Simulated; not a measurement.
Atom: gallium atom, Ga, net charge 0, doublet state.

Total electronic energies in hartree. Correlated levels leave the core frozen unless marked. Open shells are spin-unrestricted. Spin-orbit coupling is left out. Frozen are the shells of the preceding noble gas and the d and f shells that filled before the atom's block. Non-relativistic. Basis-set limits of correlation are two-point, X^-3; Hartree-Fock from the larger set (for Q and 5 zeta extrapolated as (X+1)exp(-9√X)).

| level | program | energy (Eh) |
|---|---|---|
| HF/aug-cc-pVDZ | unnamed code | -1923.19296 |
| HF/def2-TZVPP | unnamed code | -1923.22349 |
| HF/cc-pVQZ | unnamed code | -1923.26422 |
| RI-HF/def2-TZVPPD | unnamed code | -1923.22369 |
| PBE0/def2-SVP | unnamed code | -1924.30552 |
| BHLYP/def2-TZVPD | unnamed code | -1924.78621 |
| LC-wPBE/def2-TZVPD | unnamed code | -1924.54256 |
| B2PLYP/def2-TZVPD | unnamed code | -1924.39473 |
| MP2/STO-3G | unnamed code | -1900.95839 |
| RI-MP2/def2-QZVPPD | unnamed code | -1923.29959 |
| SCS-MP2/def2-QZVPP | unnamed code | -1923.30455 |
| CCSD/def2-QZVPPD | unnamed code | -1923.31184 |
| CCSD/CBS(def2-TZVPPD,def2-QZVPPD) | unnamed code | -1923.3127 |
| CCSDT/cc-pVDZ | unnamed code | -1923.23650 |
| CCSD(T)/CBS(cc-pVQZ,cc-pV5Z) | unnamed code | -1923.3146 |

Totals of different functionals don't rank their quality; only differences between species are comparable.

The program is an electronic-structure code.
